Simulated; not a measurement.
# BClH2O: an energy map over bond length B2–H5 and angle H5–B2–Cl3, part 2 of 2

A grid of calculations on BClH₂O, SMILES OBCl, to see where the energy is lowest and how it rises around there.

RHF-MP2, frozen core/def2-TZVP. Earlier steps stand in the parts before.

### 4 Point (1.202 Å, 119.3°)

File input.yaml:

```yaml
crystal:
  periodic: [false, false, false]
  atoms:
    - { symbol: O, position_ang: [-0.86691, -0.625542, -0.000956] }
    - { symbol: B, position_ang: [0.381569, -0.136742, 0.138417] }
    - { symbol: Cl, position_ang: [0.789052, 1.497559, -0.395735] }
    - { symbol: H, position_ang: [-1.475597, 0.004694, -0.4107] }
    - { symbol: H, position_ang: [1.234405, -0.823189, 0.634667] }
basis:
  gaussian: { orbitals: def2-TZVP }
hamiltonian:
  xc: hf
output:
  forces: true
correlation:
  method: mp2
```

The run is started by

```bash
$ dft run input.yaml --threads 1 --pin off --max-ram 2560MiB --backend cpu --events-out ev --progress --plain --runs-dir out
```

The log of the run:

```text
Warning: RAYON_NUM_THREADS=1 ignored (pool sized by the plan → 1); use --threads N
Engine: dft, aarch64-unknown-linux-gnu
Functional definition: HF
  exchange = exact_x
  correlation = 0
720 factors; integrals over basis functions are off by at most 1.1e-3 eV
mean field evaluation 1: about -15246.0446 eV, gradient 3.3e1 eV
mean field evaluation 2: about -15246.0471 eV, gradient 3.3e1 eV
mean field evaluation 4: about -15248.1766 eV, gradient 2.6e0 eV
mean field evaluation 8: about -15248.2042 eV, gradient 1.8e-4 eV
mean field -15248.20424173 eV, -560.3611702795 hartree, gradient 7.5e-6 eV, S^2 0.000000; 0 other end points of the search recorded, 0 dependent functions left out
7 core orbitals not correlated: weight in the atoms' cores, before any rotation towards them, 1.000 or more for the frozen orbitals, at most 0.000 for the correlated occupied ones
reference -15248.20424173 eV, -560.3611702795 hartree; 9, 9 occupied and 95, 95 virtual orbitals, 720 factors
second order -14.18481613 eV of doubles, -0.00000000 eV of singles
the calculation of the forces begins
Total energy: -15262.38905786 eV, -560.8824526575 hartree
Atom 0 at    -0.866910    -0.625542    -0.000956 Å, force     0.018000    -0.006136     0.006473 eV/Å
Atom 1 at     0.381569    -0.136742     0.138417 Å, force     0.285739    -0.226812     0.165104 eV/Å
Atom 2 at     0.789052     1.497559    -0.395735 Å, force     0.002205    -0.008972     0.003949 eV/Å
Atom 3 at    -1.475597     0.004694    -0.410700 Å, force     0.000097     0.002000    -0.000204 eV/Å
Atom 4 at     1.234405    -0.823189     0.634667 Å, force    -0.306042     0.239920    -0.175321 eV/Å
Dipole moment:    -0.210382     0.054197    -0.077304 e Å
```

It took 4.4 s on 1 thread of Arm Neoverse N1, shared host; peak memory 0.18 GiB.

Energy on the map's scale: 0.37 kJ/mol.

### 5 Grid point (1.259 Å, 99.3°)

input.yaml: that of step 4 with these lines changed.

```diff
@@ -7,3 +7,3 @@
     - { symbol: H, position_ang: [-1.475597, 0.004694, -0.4107] }
-    - { symbol: H, position_ang: [1.234405, -0.823189, 0.634667] }
+    - { symbol: H, position_ang: [1.506293, -0.49369, 0.577352] }
 basis:
```

The run is started by

```bash
$ dft run input.yaml --threads 1 --pin off --max-ram 2560MiB --backend cpu --events-out ev --progress --plain --runs-dir out
```

The log of the run:

```text
Warning: RAYON_NUM_THREADS=1 ignored (pool sized by the plan → 1); use --threads N
[... 4 set-up lines as earlier in the session ...]
721 factors; integrals over basis functions are off by at most 1.1e-3 eV
mean field evaluation 1: about -15245.6722 eV, gradient 3.2e1 eV
mean field evaluation 2: about -15245.6751 eV, gradient 3.2e1 eV
mean field evaluation 4: about -15247.7213 eV, gradient 2.6e0 eV
mean field evaluation 8: about -15247.7503 eV, gradient 2.5e-4 eV
mean field -15247.75026973 eV, -560.3444871163 hartree, gradient 1.2e-6 eV, S^2 0.000000; 0 other end points of the search recorded, 0 dependent functions left out
7 core orbitals not correlated: weight in the atoms' cores, before any rotation towards them, 1.000 or more for the frozen orbitals, at most 0.000 for the correlated occupied ones
reference -15247.75026973 eV, -560.3444871163 hartree; 9, 9 occupied and 95, 95 virtual orbitals, 721 factors
second order -14.21770298 eV of doubles, -0.00000000 eV of singles
the calculation of the forces begins
Total energy: -15261.96797271 eV, -560.8669780636 hartree
Atom 0 at    -0.866910    -0.625542    -0.000956 Å, force     0.568386    -0.499030     0.346514 eV/Å
Atom 1 at     0.381569    -0.136742     0.138417 Å, force     1.799816     0.706986     0.200061 eV/Å
Atom 2 at     0.789052     1.497559    -0.395735 Å, force    -0.472637     0.795694    -0.438410 eV/Å
Atom 3 at    -1.475597     0.004694    -0.410700 Å, force     0.107699     0.046411     0.010827 eV/Å
Atom 4 at     1.506293    -0.493690     0.577352 Å, force    -2.003263    -1.050063    -0.118991 eV/Å
Dipole moment:    -0.238974    -0.001057    -0.063178 e Å
```

Wall time 4.6 s (1 thread of Arm Neoverse N1, shared host); peak memory 0.18 GiB.

That is 41 kJ/mol from the zero.

### 6 Grid point (1.202 Å, 114.3°)

input.yaml: that of step 5 with these lines changed.

```diff
@@ -7,3 +7,3 @@
     - { symbol: H, position_ang: [-1.475597, 0.004694, -0.4107] }
-    - { symbol: H, position_ang: [1.506293, -0.49369, 0.577352] }
+    - { symbol: H, position_ang: [1.300574, -0.743043, 0.620736] }
 basis:
```

The run is started by

```bash
$ dft run input.yaml --threads 1 --pin off --max-ram 2560MiB --backend cpu --events-out ev --progress --plain --runs-dir out
```

The log of the run:

```text
Warning: RAYON_NUM_THREADS=1 ignored (pool sized by the plan → 1); use --threads N
[... 4 set-up lines as earlier in the session ...]
720 factors; integrals over basis functions are off by at most 1.1e-3 eV
mean field evaluation 1: about -15246.0542 eV, gradient 3.3e1 eV
mean field evaluation 2: about -15246.0567 eV, gradient 3.3e1 eV
mean field evaluation 4: about -15248.1553 eV, gradient 2.6e0 eV
mean field evaluation 8: about -15248.1831 eV, gradient 1.9e-4 eV
mean field -15248.18307333 eV, -560.3603923552 hartree, gradient 7.9e-6 eV, S^2 0.000000; 0 other end points of the search recorded, 0 dependent functions left out
7 core orbitals not correlated: weight in the atoms' cores, before any rotation towards them, 1.000 or more for the frozen orbitals, at most 0.000 for the correlated occupied ones
reference -15248.18307333 eV, -560.3603923552 hartree; 9, 9 occupied and 95, 95 virtual orbitals, 720 factors
second order -14.18315960 eV of doubles, -0.00000000 eV of singles
the calculation of the forces begins
Total energy: -15262.36623293 eV, -560.8816138567 hartree
Atom 0 at    -0.866910    -0.625542    -0.000956 Å, force     0.178106    -0.142618     0.102673 eV/Å
Atom 1 at     0.381569    -0.136742     0.138417 Å, force     0.473473     0.093797     0.088923 eV/Å
Atom 2 at     0.789052     1.497559    -0.395735 Å, force    -0.094966     0.160257    -0.088368 eV/Å
Atom 3 at    -1.475597     0.004694    -0.410700 Å, force     0.034563     0.007164     0.006899 eV/Å
Atom 4 at     1.300574    -0.743043     0.620736 Å, force    -0.591177    -0.118599    -0.110126 eV/Å
Dipole moment:    -0.216702     0.037297    -0.072339 e Å
```

Wall time 4.4 s (1 thread of Arm Neoverse N1, shared host); peak memory 0.18 GiB.

Energy on the map's scale: 2.6 kJ/mol.

### 7 Energy over the grid

225 points were computed. Energies in kJ/mol, from the relaxed molecule at the same level:

| angle H5–B2–Cl3 (°) ↓, bond length B2–H5 (Å) → | 0.971 | 1.029 | 1.087 | 1.144 | 1.202 | 1.259 | 1.317 | 1.374 | 1.432 | 1.489 | 1.547 | 1.604 | 1.662 | 1.719 | 1.777 |
| --- | --- | --- | --- | --- | --- | --- | --- | --- | --- | --- | --- | --- | --- | --- | --- |
| 154.3 | 210 | 164 | 135 | 120 | 115 | 117 | 124 | 136 | 151 | 167 | 186 | 205 | 225 | 245 | 265 |
| 149.3 | 175 | 129 | 102 | 87 | 83 | 86 | 94 | 107 | 123 | 141 | 160 | 180 | 202 | 222 | 244 |
| 144.3 | 146 | 101 | 74 | 60 | 57 | 60 | 70 | 83 | 100 | 119 | 139 | 160 | 182 | 204 | 226 |
| 139.3 | 123 | 78 | 52 | 39 | 36 | 40 | 50 | 64 | 82 | 101 | 123 | 144 | 167 | 190 | 213 |
| 134.3 | 105 | 61 | 35 | 23 | 20 | 25 | 36 | 50 | 68 | 88 | 110 | 132 | 156 | 179 | 202 |
| 129.3 | 93 | 49 | 23 | 11 | 9 | 14 | 25 | 40 | 59 | 79 | 101 | 124 | 148 | 171 | 195 |
| 124.3 | 85 | 42 | 16 | 4 | 2 | 8 | 19 | 35 | 54 | 74 | 96 | 119 | 143 | 167 | 191 |
| 119.3 | 82 | 39 | 14 | 2 | 0 | 6 | 18 | 33 | 52 | 73 | 95 | 118 | 142 | 166 | 190 |
| 114.3 | 84 | 41 | 16 | 4 | 3 | 8 | 20 | 35 | 54 | 75 | 98 | 121 | 145 | 168 | 192 |
| 109.3 | 91 | 48 | 23 | 11 | 9 | 15 | 26 | 42 | 61 | 81 | 104 | 127 | 150 | 174 | 198 |
| 104.3 | 102 | 59 | 34 | 22 | 20 | 26 | 37 | 52 | 71 | 91 | 114 | 136 | 160 | 183 | 207 |
| 99.3 | 118 | 75 | 50 | 38 | 36 | 41 | 52 | 67 | 86 | 106 | 127 | 150 | 173 | 196 | 219 |
| 94.3 | 139 | 96 | 70 | 58 | 56 | 61 | 72 | 87 | 105 | 124 | 146 | 167 | 190 | 212 | 235 |
| 89.3 | 165 | 122 | 96 | 84 | 81 | 86 | 97 | 111 | 128 | 147 | 168 | 189 | 211 | 233 | 255 |
| 84.3 | 197 | 153 | 127 | 115 | 112 | 116 | 126 | 140 | 157 | 176 | 196 | 216 | 237 | 258 | 279 |

On the same grid, largest force on an atom (eV/Å):

```
angle H5–B2–Cl3 (°) ↓, bond length B2–H5 (Å) →  0.971  1.029  1.087  1.144  1.202  1.259  1.317  1.374  1.432  1.489  1.547  1.604  1.662  1.719  1.777
                                         154.3   11.2    7.9    5.6    4.1    3.5    3.3    3.5    3.8    4.1    4.3    4.3    4.4    4.3    4.2    4.1
                                         149.3   10.8    7.4    5.0    3.5    2.9    2.9    3.2    3.7    4.0    4.2    4.3    4.3    4.2    4.1    4.0
                                         144.3   10.4    6.9    4.5    2.9    2.3    2.5    3.1    3.5    3.9    4.1    4.1    4.2    4.2    4.1    4.1
                                         139.3   10.1    6.6    4.0    2.4    1.8    2.2    2.9    3.4    3.7    3.9    4.0    4.2    4.2    4.2    4.2
                                         134.3    9.9    6.3    3.7    1.9    1.3    2.0    2.7    3.2    3.6    3.9    4.1    4.2    4.2    4.2    4.2
                                         129.3    9.8    6.1    3.4    1.5    0.9    1.8    2.5    3.1    3.6    3.9    4.1    4.2    4.3    4.3    4.3
                                         124.3    9.7    6.0    3.3    1.3    0.6    1.6    2.5    3.1    3.6    3.9    4.1    4.2    4.3    4.3    4.3
                                         119.3    9.6    6.0    3.2    1.2    0.4    1.6    2.5    3.1    3.6    3.9    4.1    4.3    4.3    4.3    4.3
                                         114.3    9.6    6.0    3.2    1.2    0.6    1.7    2.5    3.2    3.6    3.9    4.1    4.3    4.3    4.3    4.3
                                         109.3    9.7    6.1    3.3    1.5    1.0    1.8    2.6    3.2    3.6    3.9    4.2    4.3    4.3    4.3    4.3
                                         104.3    9.8    6.2    3.5    1.8    1.4    2.0    2.7    3.3    3.7    4.0    4.2    4.3    4.3    4.3    4.3
                                          99.3    9.9    6.4    3.8    2.2    1.8    2.3    2.9    3.4    3.8    4.0    4.2    4.3    4.3    4.3    4.2
                                          94.3   10.1    6.6    4.1    2.7    2.3    2.6    3.1    3.5    3.8    4.1    4.2    4.3    4.3    4.3    4.2
                                          89.3   10.3    6.9    4.5    3.2    2.8    3.0    3.3    3.7    4.0    4.2    4.3    4.3    4.3    4.2    4.2
                                          84.3   10.5    7.2    5.0    3.7    3.3    3.4    3.7    3.9    4.1    4.3    4.3    4.3    4.3    4.2    4.1
```

### 8 Results

What follows sums up all 2 parts.

| quantity | value |
| --- | --- |
| lowest point | (1.202 Å, 119.3°), 0.37 kJ/mol |
| highest computed point | (1.777 Å, 84.3°), 279 kJ/mol above the lowest |
| largest force on an atom (eV/Å) | 0.4 at (1.202 Å, 119.3°) to 11.2 at (0.971 Å, 154.3°); 0.4 at the lowest point |
| time for the whole task | 18 min on 1 thread, shared host |

In words: The lowest computed point is at (1.202 Å, 119.3°), 0.37 kJ/mol from the relaxed molecule at the same level. The grid is coarse, so the lowest point of the scanned range may lie between grid points; coordinates that were held can hide deeper minima. No other kind of well shows on this grid. The highest computed point, (1.777 Å, 84.3°), lies 279 kJ/mol above the lowest. Round the minimum the two coordinates are nearly uncoupled. In part of the range the restricted solution is unstable, so energies in the stretched regions are not reliable (too high at mean-field level, often too low with perturbative triples).
